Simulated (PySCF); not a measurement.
Homolysis of single bonds, series B Cl-CH3. Gas-phase values, no solvent. Strings in code marks are SMILES.

Method: PBE-D3(BJ)/def2-TZVP // ωB97X-D3(BJ)/def2-TZVP (PySCF). 

```tsv
species	dipole moment (D)
whole molecule (`ClB(Cl)Cl`)	0.00
radical fragment (`Cl[B]Cl`)	0.43
whole molecule (`CB(Cl)Cl`)	1.34
radical fragment (`[CH3]`)	0.00
radical fragment (`Cl[B]C`)	1.36
whole molecule (`B(C)(C)Cl`)	1.49
```
